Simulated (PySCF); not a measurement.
**HOMO energy and vertical ionisation energy**

ωB97X-D3(BJ)/ma-def2-TZVP single points (PySCF) on relaxed neutral molecules. The ionisation energy is the difference of two SCF energies at the neutral's structure.

```json
{"molecule": "buta-1,3-dien-1-one, `C=CC=C=O` (C4H4O)", "−ε(HOMO) / eV": "8.55", "vertical ionisation energy / eV": "8.51"}
{"molecule": "`C=C=C=O` (C3H2O)", "−ε(HOMO) / eV": "9.14", "vertical ionisation energy / eV": "9.17"}
{"molecule": "ketene, `C=C=O` (C2H2O)", "−ε(HOMO) / eV": "9.54", "vertical ionisation energy / eV": "9.81"}
{"molecule": "methallyl alcohol, `C=C(C)CO` (C4H8O)", "−ε(HOMO) / eV": "9.80", "vertical ionisation energy / eV": "9.67"}
{"molecule": "methyl vinyl ketone, `C=CC(C)=O` (C4H6O)", "−ε(HOMO) / eV": "9.91", "vertical ionisation energy / eV": "9.67"}
{"molecule": "allyl alcohol, `C=CCO` (C3H6O)", "−ε(HOMO) / eV": "9.94", "vertical ionisation energy / eV": "?"}
{"molecule": "`C=C(C)C=O` (C4H6O)", "−ε(HOMO) / eV": "10.11", "vertical ionisation energy / eV": "9.94"}
{"molecule": "1,3,5-trioxane, `C1OCOCO1` (C3H6O3)", "−ε(HOMO) / eV": "10.13", "vertical ionisation energy / eV": "10.15"}
{"molecule": "methyl acrylate, `C=CC(=O)OC` (C4H6O2)", "−ε(HOMO) / eV": "10.67", "vertical ionisation energy / eV": "11.21"}
```

Task: Fit a straight line to the complete rows and predict the ionisation energy of allyl alcohol, `C=CCO` (C3H6O).

Result: IE = -1.186 + 1.125·(−ε) (8 points, rms 0.23 eV, correlation 0.950). At 9.94 this gives 10.00 eV; the calculation itself gave 9.95 eV, so the fit is off by 0.05.

(allyl alcohol) Run with `OMP_NUM_THREADS=1 python redox_run.py task.json out` on 1 thread of Arm Neoverse V2, a shared host. Structures, frequencies and single points: 4.4 min of wall time.
